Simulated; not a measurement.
Input (PBE0/6-31G*):

Input:
```yaml
crystal:
  periodic: [false, false, false]
  atoms:
    - {symbol: O, position_ang: [-0.00000000, -0.00000000, -0.67368277]}
    - {symbol: O, position_ang: [0.00000000, 0.00000000, 0.67368277]}
basis:
  gaussian:
    orbitals: 6-31G*
hamiltonian:
  xc: {name: PBE0}
total_charge: -1
magnetization: {spin_polarized: true, initial_magnetization: 1}
```

End of the output:

```
integrals: 0.00 GiB planned
252 factors; integrals over basis functions are off by at most 1.9e-3 eV
mean field: 0.07 GiB planned
mean field evaluation 1: about -4084.3661 eV, gradient 1.8e1 eV
mean field evaluation 2: about -4084.8389 eV, gradient 1.4e1 eV
mean field evaluation 4: about -4085.5170 eV, gradient 1.9e-1 eV
mean field evaluation 8: about -4085.5927 eV, gradient 7.2e-3 eV
mean field evaluation 16: about -4085.5927 eV, gradient 6.4e-6 eV
mean field -4085.59268627 eV, -150.1427619064 hartree, gradient 6.4e-6 eV, S^2 0.753225; 0 other end points of the search recorded, 0 dependent functions left out
reference -4085.59269021 eV, -150.1427620511 hartree; 9, 8 occupied and 21, 22 virtual orbitals, 252 factors
Total energy: -4085.59269021 eV, -150.1427620511 hartree
```
